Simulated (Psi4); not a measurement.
# B2PLYP/6-311+G(d,p) (density fitting, density fitting for correlation, sweep point 5) run of AlH3Cl− (SMILES [H][Al-]([H])([H])[Cl])

What is the vertical electron affinity of AlH3Cl− at B2PLYP/6-311+G** (density fitting, density fitting for correlation, sweep point 5)? 

Program for the calculation: Psi4 1.11.

4 further runs of the same task are left out: 4 set aside as unsound or not needed.

### 1 The structure to begin with

AlH3Cl− has 5 atoms, charge -1, and is taken as a singlet. As SMILES, `[H][Al-]([H])([H])[Cl]`. The shape comes from GFN2-xTB, which is rough for such elements, and wasn't checked as a minimum.

Bond lengths: Al1–Cl2 2.096 Å, Al1–H3 1.609 Å, Al1–H4 1.608 Å, Al1–H5 1.609 Å. Angles: Cl2–Al1–H3 107.0°, Cl2–Al1–H4 107.2°, Cl2–Al1–H5 107.4°, H3–Al1–H4 111.6°, H3–Al1–H5 111.7°, H4–Al1–H5 111.8°.

### 2 The energy at B2PLYP/6-311+G(d,p) (density fitting, density fitting for correlation, sweep point 5)

Input file input.in:

```
memory 1.6 GB

molecule {
  -1 1
  Al    -0.002450     0.000420    -0.134210
  Cl     0.013850    -0.018360     1.961810
  H      1.532100     0.011680    -0.616990
  H     -0.775390     1.334390    -0.590440
  H     -0.768110    -1.328130    -0.620160
  symmetry c1
}

set {
  basis                6-311+G**
  puream               true
  scf_type             df
  num_frozen_docc      10
  dft_radial_points    75
  dft_spherical_points 302
}

result = energy("b2plyp")
```

Launch:

```sh
psi4 input.in input.out -n 1
```

input.out (excerpt; [...] marks lines left out):

```text
[...]
  Running in c1 symmetry.
[...]
  Nuclear repulsion =   78.229455153542773
[...]
  Multiplicity = 1
[...]
  Nalpha       = 17
  Nbeta        = 17
[...]
    Number of basis functions: 78
[...]
   @DF-RKS iter   1:  -704.13522501156808   -5.05443e-01   4.48494e-03 DIIS/ADIIS
[...]
   @DF-RKS iter   7:  -704.20261731060612   -1.41255e-08   4.16392e-07 DIIS
[...]
    Orbital Energies [Eh]
    ---------------------
    Doubly Occupied:
       1A   -102.700808     2A    -56.819557     3A     -9.698700
       4A     -7.337415     5A     -7.335027     6A     -7.335025
       7A     -4.217547     8A     -2.674617     9A     -2.671688
      10A     -2.671683    11A     -0.722611    12A     -0.302405
      13A     -0.203513    14A     -0.203383    15A     -0.203367
      16A     -0.134025    17A     -0.133666
[...]
  @DF-RKS Final Energy:  -704.20261731060612
   => Energetics <=
    Nuclear Repulsion Energy =             78.2294551535427729
    One-Electron Energy =               -1137.6910258217740193
    Two-Electron Energy =                 378.2901788462443164
    DFT Exchange-Correlation Energy =     -23.0312254886192278
    Empirical Dispersion Energy =           0.0000000000000000
    VV10 Nonlocal Energy =                  0.0000000000000000
    Total Energy =                       -704.2026173106061151
[...]
 Multipole Moments:
 ------------------------------------------------------------------------------------
     Multipole            Electronic (a.u.)      Nuclear  (a.u.)        Total (a.u.)
 ------------------------------------------------------------------------------------
 L = 1.  Multiply by 2.5417464519 to convert [e a0] to [Debye]
 Dipole X            :          0.0298668           -0.0271630            0.0027038
 Dipole Y            :         -0.0554720            0.0423776           -0.0130944
 Dipole Z            :          5.4549933           -4.3269246            1.1280687
 Magnitude           :                                                    1.1281480
[...]
```

Wall time 2.6 s (1 thread of Intel Xeon Platinum 8488C (Sapphire Rapids), shared host); peak memory 0.41 GiB.

### 3 Doublet [AlH3Cl]2−

Input file alclh3.dat:

```
memory 1600 mb

molecule m {
  -2 2
  Al    -0.002450     0.000420    -0.134210
  Cl     0.013850    -0.018360     1.961810
  H      1.532100     0.011680    -0.616990
  H     -0.775390     1.334390    -0.590440
  H     -0.768110    -1.328130    -0.620160
  units angstrom
  symmetry c1
}

set globals {
  basis 6-311+G**
  reference uks
  puream true
  scf_type df
  num_frozen_docc 10
  dft_radial_points 75
  dft_spherical_points 302
  maxiter 150
}

energy('b2plyp')
print_variables()
```

Launch:

```sh
psi4 alclh3.dat alclh3.out -n 1
```

alclh3.out (excerpt; [...] marks lines left out):

```text
[...]
  Running in c1 symmetry.
[...]
  Nuclear repulsion =   78.229455153542773
[...]
  Multiplicity = 2
[...]
  Nalpha       = 18
  Nbeta        = 17
[...]
    Number of basis functions: 78
[...]
   @DF-UKS iter   1:  -703.78548333659091   -1.55701e-01   5.96080e-03 DIIS/ADIIS
[...]
   @DF-UKS iter  10:  -704.03399303869026   -6.55795e-07   6.14952e-07 DIIS
[...]
   @S^2 Observed:                7.500640070E-01
[...]
    Orbital Energies [Eh]
    ---------------------
    Alpha Occupied:
       1A   -102.591075     2A    -56.698869     3A     -9.589139
       4A     -7.227694     5A     -7.225388     6A     -7.225386
       7A     -4.096891     8A     -2.553988     9A     -2.550862
      10A     -2.550857    11A     -0.613168    12A     -0.186610
      13A     -0.092679    14A     -0.092664    15A     -0.086708
      16A     -0.013641    17A     -0.013288    18A      0.189437
    Alpha Virtual:
      19A      0.251904    20A      0.251911    21A      0.259244
      22A      0.324324    23A      0.337365    24A      0.337371
      25A      0.390407    26A      0.401453    27A      0.401892
[...]
  @DF-UKS Final Energy:  -704.03399303869026
   => Energetics <=
    Nuclear Repulsion Energy =             78.2294551535427729
    One-Electron Energy =               -1141.4323755064906436
    Two-Electron Energy =                 382.2376397506793069
    DFT Exchange-Correlation Energy =     -23.0687124364216913
    Empirical Dispersion Energy =           0.0000000000000000
    VV10 Nonlocal Energy =                  0.0000000000000000
    Total Energy =                       -704.0339930386901415
[...]
 Multipole Moments:
 ------------------------------------------------------------------------------------
     Multipole            Electronic (a.u.)      Nuclear  (a.u.)        Total (a.u.)
 ------------------------------------------------------------------------------------
 L = 1.  Multiply by 2.5417464519 to convert [e a0] to [Debye]
 Dipole X            :          0.0660173           -0.0271630            0.0388543
 Dipole Y            :         -0.1039012            0.0423776           -0.0615235
 Dipole Z            :         10.4738438           -4.3269246            6.1469191
 Magnitude           :                                                    6.1473498
[...]
```

Wall time 4.2 s (1 thread of Intel Xeon Platinum 8488C (Sapphire Rapids), shared host); peak memory 0.41 GiB.

### 4 What came out

Level: B2PLYP/6-311+G** (density fitting, density fitting for correlation, sweep point 5), 10 core orbitals frozen.

| quantity | value |
| --- | --- |
| singlet AlH3Cl−: total energy | -704.27830 Eh |
| singlet AlH3Cl−: HOMO energy (SCF part's orbitals) | -3.64 eV |
| singlet AlH3Cl−: LUMO energy (SCF part's orbitals) | 4.24 eV |
| singlet AlH3Cl−: HOMO–LUMO gap (to an unbound level, set by the basis) | 7.88 eV |
| doublet [AlH3Cl]2−: total energy | -704.11092 Eh |
| doublet [AlH3Cl]2−: HOMO energy (SCF part's orbitals) (highest over α and β) | 5.15 eV |
| doublet [AlH3Cl]2−: LUMO energy (SCF part's orbitals) (lowest over α and β) | 6.85 eV |
| doublet [AlH3Cl]2−: ⟨S²⟩ | 0.750 |
| vertical electron affinity (to the doublet dianion) | -4.555 eV |

**Reading.** The dianion lies 4.55 eV (439 kJ/mol) above the anion: the electron isn't bound at this level, and such a value depends on the basis. The HOMO (doublet [AlH3Cl]2−) lies at positive energy, 5.15 eV; only total energies tell whether the electron is bound.
